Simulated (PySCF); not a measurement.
Gas-phase reaction: 4 CH₃OH + C₃H₄ (allene) ⇌ 3 CH₄ + 2 CH₃COOH

Energies from PySCF, thermal terms from the rigid-rotor harmonic-oscillator model, ideal gas at 1 bar. 'Table' is the NASA 1993 thermochemical table (part measured, part estimated). † marks an energy on the PBE0/def2-TZVP geometry and frequencies; other levels use their own. MP2 freezes the core. 6-31G* has spherical d functions here. All species are closed-shell singlets. B3LYP is the form with VWN-RPA correlation. MP2 isn't extrapolated to the basis-set limit; its ΔH°(298 K) is -557.8 kJ in def2-SVP and -492.4 kJ in def2-TZVPP. The harmonic model lacks anharmonicity and excited electronic states, which grow with temperature; levels with a mode under 35 cm⁻¹ are left out. Internal rotation in CH₃OH, CH₃COOH is treated as a harmonic vibration of one conformer, which makes the entropy rough.

log10 K (1 bar standard state):

```tsv
T (K)	table	B3LYP/6-31G*	BLYP/def2-TZVP†	MP2/def2-TZVPP†	PBE/def2-SVP
600	37.4	43.9	38.5	39.7	43.8
800	27.1	32.2	28.1	29.0	32.2
1000	21.0	25.2	21.8	22.6	25.2
1400	14.1	17.1	14.7	15.3	17.1
1600	12.0	14.6	12.5	13.0	14.6
```
Ten kJ in ΔG° is worth 0.87 decades in K at 600 K and 0.33 at 1600 K.
